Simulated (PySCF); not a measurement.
## How the method moves the HOMO and LUMO of ethyl vinyl ether

Compound: ethyl vinyl ether, C4H8O.
Atom-mapped SMILES: `[CH2:1]=[CH:2][O:3][CH2:4][CH3:5]` (hydrogens: H6, H7 on C1; H8 on C2; H9, H10 on C4; H11, H12, H13 on C5)

Geometry (PBE0-D3(BJ)/def2-SVP, Å), atoms numbered from 1 in this order:
```
atom  x, y, z in Å
C1     2.1956    0.0099   -0.4129
C2     1.4402    0.7053    0.4458
O3     0.1145    0.6344    0.6312
C4    -0.6121   -0.2740   -0.1637
C5    -2.0689   -0.1799    0.2147
H6     1.7943   -0.7364   -1.0998
H7     3.2702    0.1930   -0.4337
H8     1.8783    1.4473    1.1209
H9    -0.4614   -0.0334   -1.2333
H10   -0.2246   -1.2984   -0.0048
H11   -2.6664   -0.8819   -0.3849
H12   -2.2098   -0.4232    1.2780
H13   -2.4500    0.8373    0.0424
```

Basis pcSseg-2 throughout (PySCF), one geometry. The structure is a single PBE0-D3(BJ)/def2-SVP conformer in the gas phase; no vibrational or solvent corrections.

Problem. How do the orbital energies, the gap and the dipole change with the method?

Solution. 
```
   method                    kind  HOMO (eV)  LUMO (eV)  gap (eV)  μ (D)  SCF cycles
     BLYP                     GGA      -5.37      -0.10      5.26   1.00          16
     OPBE                     GGA      -5.43      -0.05      5.38   1.01          16
    B97-D                     GGA      -5.45      -0.11      5.35   1.00          15
      PBE                     GGA      -5.50      -0.20      5.30   1.01          16
      KT3                     GGA      -5.52      -0.17      5.35   0.98          16
      KT2                     GGA      -5.54      -0.16      5.37   0.99          16
     BP86                     GGA      -5.59      -0.28      5.31   1.01          15
      LDA                     LDA      -5.69      -0.44      5.25   1.03          15
    B97-2           global hybrid      -6.42       0.75      7.17   0.99          14
    B3LYP           global hybrid      -6.47       0.41      6.88   0.99          14
     PBE0           global hybrid      -6.68       0.72      7.40   0.99          14
 mPW1PW91           global hybrid      -6.70       0.68      7.38   0.99          14
BHandHLYP           global hybrid      -7.75       1.19      8.94   0.99          13
CAM-B3LYP  range-separated hybrid      -8.03       1.35      9.39   1.00          13
  wB97X-D  range-separated hybrid      -8.54       2.40     10.94   1.00          14
       HF            Hartree–Fock      -9.33       2.75     12.08   0.98          11
  LC-wPBE  range-separated hybrid      -9.36       2.49     11.85   1.01          13
```

The HOMO spans 3.99 eV, from BLYP down to LC-wPBE, and the gap runs from 5.25 eV (LDA) to 12.08 eV (HF). Over the methods BLYP (0 %), OPBE (0 %), B97-D (0 %), PBE (0 %), KT3 (0 %), KT2 (0 %), BP86 (0 %), LDA (0 %), B97-2 (21 %), B3LYP (20 %), PBE0 (25 %), mPW1PW91 (25 %), BHandHLYP (50 %), HF (100 %), a straight line through the gap against the share of exact exchange rises by 0.69 eV for each 10 % (correlation coefficient 0.996). The dipole ranges from 0.98 D (HF) to 1.03 D (LDA). This basis has no diffuse functions.

Timing: 16 timed runs behind this (inputs of 13 atoms) needed 13 to 62 s of wall time each (median 38 s), on one thread (processor not recorded). For example: HF/pcSseg-2 NMR shielding, 13 s; B3LYP/pcSseg-2 NMR shielding, 25 s; B97-2/pcSseg-2 NMR shielding, 37 s; KT3/pcSseg-2 NMR shielding, 39 s; OPBE/pcSseg-2 NMR shielding, 40 s; LC-wPBE/pcSseg-2 NMR shielding, 62 s. This isn't a like-for-like benchmark.
